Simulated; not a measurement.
The input, for the program:

```yaml
crystal:
  periodic: [false, false, false]
  atoms:
    - {symbol: B, position_ang: [0.000000, 0.000000, 1.062000]}
    - {symbol: B, position_ang: [0.000000, 0.000000, -1.062000]}
    - {symbol: H, position_ang: [0.000000, 0.000000, 2.237734]}
    - {symbol: H, position_ang: [0.000000, 0.000000, -2.237734]}
basis:
  gaussian: {orbitals: cc-pVTZ}
magnetization: {spin_polarized: true, initial_magnetization: 0}
hamiltonian: {xc: {name: PBE}}
output: {orbitals: {seedname: orbitals}}
```

```sh
$ dft run in.yaml --threads 1 --pin off --events-out ev --progress --plain --max-ram 2816MiB --backend cpu
```

(1) Roughly how long does this take on 1 thread of AMD EPYC 7R13, shared host, and how much host memory?

```
544 factors; their error is unknown
mean field evaluation 1: about -1374.6221 eV, gradient 1.0e1 eV
mean field evaluation 2: about -1375.2019 eV, gradient 6.5e0 eV
mean field evaluation 4: about -1375.5390 eV, gradient 1.2e0 eV
mean field evaluation 8: about -1375.5404 eV, gradient 1.1e0 eV
mean field evaluation 16: about -1375.5311 eV, gradient 2.4e-5 eV
mean field evaluation 32: about -1376.1969 eV, gradient 1.5e-5 eV
mean field evaluation 64: about -1376.1993 eV, gradient 5.2e-2 eV
mean field evaluation 96: about -1375.4455 eV, gradient 3.3e0 eV
mean field -1376.19689867 eV, -50.5743032065 hartree, gradient 1.4e-5 eV, S^2 1.005142; 9 other end points of the search recorded, 0 dependent functions left out
reference -1376.19693468 eV, -50.5743045297 hartree; 6, 6 occupied and 82, 82 virtual orbitals, 544 factors
Total energy: -1376.19693468 eV, -50.5743045297 hartree
```

Results:

(1) 5.5 s wall and 0.33 GiB.
